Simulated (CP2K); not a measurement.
# O2F (SMILES [O]OF): AM1

What is the energy change on altering one bond length of O2F at AM1? 

The results are computed with CP2K 2026.2.

6 further runs of the same task are left out: 6 that didn't finish.

## (1) The system as given

O2F has 3 atoms, charge 0, and is taken as a doublet. As SMILES, `[O]OF`. The shape is that of a PBE0-D4/def2-TZVP optimisation.

Bond lengths: O1–O2 1.181 Å. A long bond or contact: O2–F3 1.573 Å.

## (2) The energy at AM1

The input, job.inp:

```
&FORCE_EVAL
  METHOD Quickstep
  &DFT
    CHARGE 0
    MULTIPLICITY 2
    UKS T
    &QS
      METHOD AM1
      EPS_DEFAULT 1.0E-10
      &SE
        &COULOMB
          CUTOFF [angstrom] 50
          RC_RANGE [angstrom] 0
        &END
        &EXCHANGE
          CUTOFF [angstrom] 50
          RC_RANGE [angstrom] 0
        &END
      &END
    &END
    &POISSON
      PERIODIC NONE
      POISSON_SOLVER ANALYTIC
    &END
    &SCF
      SCF_GUESS ATOMIC
      EPS_SCF 1.0E-07
      MAX_SCF 50
      &OT ON
        MINIMIZER DIIS
        PRECONDITIONER FULL_SINGLE_INVERSE
      &END
      &OUTER_SCF
        EPS_SCF 1.0E-07
        MAX_SCF 8
      &END
    &END
    &PRINT
      &MOMENTS
        PERIODIC F
        REFERENCE COM
        MAX_MOMENT 1
      &END
      &MO_CUBES
        NLUMO 1
        NHOMO -1
        WRITE_CUBE F
      &END
      &HIRSHFELD OFF
      &END
    &END
  &END
  &SUBSYS
    &CELL
      ABC [angstrom] 10 8.8 9.1
      PERIODIC NONE
    &END
    &COORD
      O      6.000025     4.003345     5.096200
      O      5.199895     4.796655     4.741890
      F      3.999975     4.096355     4.003800
    &END
  &END
&END
&GLOBAL
  PROJECT job
  RUN_TYPE ENERGY
  PRINT_LEVEL MEDIUM
&END
```

Started as:

```
$ OMP_NUM_THREADS=1 cp2k.psmp -i job.inp -o job.out
```

The program printed:

```text
CP2K| version string:                                       CP2K version 2026.2
[...]
 GLOBAL| Method name                                                        CP2K
[...]
 GLOBAL| Run type                                                         ENERGY
[...]
                             - Atoms:                                          3
[...]
                             - Spherical basis functions:                     12
[...]
 Number of electrons:                                                         10
[...]
     1 OT DIIS     0.80E-01    0.0     0.23763750       -39.7445127248 -3.97E+01
[...]
    42 OT DIIS     0.80E-01    0.0     0.00000009       -41.1546892328 -2.00E-12
  *** SCF run converged in    42 steps ***
  Core-core repulsion energy [eV]:                            945.88612537541906
  Core Hamiltonian energy [eV]:                             -1849.41925943431625
  Two-electron integral energy [eV]:                         -432.68582430160825
  Electronic energy [eV]:                                   -2065.76217158512054
  Total energy [eV]:                                        -1119.87604620970114
  Atomic reference energy [eV]:                              1120.47421582371226
  Heat of formation [kcal/mol]:                                13.79412008839291
[...]
 SE_DIPOLE| Moment [Debye]         -0.54444517      -0.48522342      -0.35321727
 SE_DIPOLE| Derivative [a.u.]       0.00000000       0.00000000       0.00000000
 *** WARNING in qs_scf_post_se.F:140 :: Printing of MO cube files not ***
 *** implemented for Semi-Empirical method.                           ***
 ENERGY| Total FORCE_EVAL ( QS ) energy [hartree]            -41.154689232752084
[...]
```

It took 2.6 s on 1 thread of Arm Neoverse V2, shared host.

## (3) The distorted shape at the same level

The input, qs.inp:

```
&GLOBAL
 PROJECT_NAME qs
 RUN_TYPE ENERGY
 PRINT_LEVEL MEDIUM
&END GLOBAL
&FORCE_EVAL
 METHOD QUICKSTEP
 &DFT
  CHARGE 0
  MULTIPLICITY 2
  SPIN_POLARIZED T
  ! Quickstep
  &QS
   METHOD AM1
   EPS_DEFAULT 1.0E-10
   &SE
    &COULOMB
     CUTOFF [angstrom] 50
     RC_RANGE [angstrom] 0
    &END COULOMB
    &EXCHANGE
     CUTOFF [angstrom] 50
     RC_RANGE [angstrom] 0
    &END EXCHANGE
   &END SE
  &END QS
  ! cluster boundary conditions
  &POISSON
   PERIODIC NONE
   POISSON_SOLVER ANALYTIC
  &END POISSON
  ! SCF settings
  &SCF
   SCF_GUESS ATOMIC
   EPS_SCF 1.0E-07
   MAX_SCF 50
   &OT ON
    MINIMIZER DIIS
    PRECONDITIONER FULL_SINGLE_INVERSE
   &END OT
   &OUTER_SCF
    EPS_SCF 1.0E-07
    MAX_SCF 8
   &END OUTER_SCF
  &END SCF
  ! extra output
  &PRINT
   &MOMENTS
    PERIODIC F
    REFERENCE COM
    MAX_MOMENT 1
   &END MOMENTS
   &MO_CUBES
    NLUMO 1
    NHOMO -1
    WRITE_CUBE F
   &END MO_CUBES
   &HIRSHFELD OFF
   &END HIRSHFELD
  &END PRINT
 &END DFT
 ! structure
 &SUBSYS
  ! box in angstrom
  &CELL
   ABC [angstrom] 10.1 8.9 9.1
   PERIODIC NONE
  &END CELL
  &COORD
   O      6.110032     3.993849     5.122772
   O      5.189888     4.906151     4.715318
   F      3.989968     4.205851     3.977228
  &END COORD
 &END SUBSYS
&END FORCE_EVAL
```

Started as:

```
$ OMP_NUM_THREADS=1 cp2k.psmp qs.inp > qs.out
```

The program printed:

```text
CP2K| version string:                                       CP2K version 2026.2
[...]
 GLOBAL| Method name                                                        CP2K
[...]
 GLOBAL| Run type                                                         ENERGY
[...]
                             - Atoms:                                          3
[...]
                             - Spherical basis functions:                     12
[...]
 Number of electrons:                                                         10
[...]
     1 OT DIIS     0.80E-01    0.0     0.23278600       -39.7774283149 -3.98E+01
[...]
    37 OT DIIS     0.80E-01    0.0     0.00000009       -41.0831130502 -3.03E-12
  *** SCF run converged in    37 steps ***
  Core-core repulsion energy [eV]:                            896.87218104633860
  Core Hamiltonian energy [eV]:                             -1839.39244190465047
  Two-electron integral energy [eV]:                         -350.81619674658742
  Electronic energy [eV]:                                   -2014.80054027794449
  Total energy [eV]:                                        -1117.92835923160555
  Atomic reference energy [eV]:                              1120.47421582371226
  Heat of formation [kcal/mol]:                                58.70885236691982
[...]
 SE_DIPOLE| Moment [Debye]         -0.11818171      -0.14440320      -0.08094703
 SE_DIPOLE| Derivative [a.u.]       0.00000000       0.00000000       0.00000000
 *** WARNING in qs_scf_post_se.F:140 :: Printing of MO cube files not ***
 *** implemented for Semi-Empirical method.                           ***
 ENERGY| Total FORCE_EVAL ( QS ) energy [hartree]            -41.083113050211615
[...]
```

Wall time 1.5 s (1 thread of Arm Neoverse V2, shared host).

## (4) Summary of results

Level: AM1.

| quantity | value |
| --- | --- |
| first shape: total energy | -41.15469 Eh |
| first shape: dipole moment | 0.81 D |
| first shape: heat of formation | 13.8 kcal/mol |
| distorted shape: total energy | -41.08311 Eh |
| distorted shape: dipole moment | 0.20 D |
| distorted shape: heat of formation | 58.7 kcal/mol |
| energy change with the O1–O2 bond stretched from 1.181 to 1.358 Å | 1.948 eV |

In words: With the O1–O2 bond stretched from 1.181 to 1.358 Å the energy rises by 1.95 eV (45 kcal/mol). The first shape isn't relaxed at this level, so the change isn't measured from a minimum.
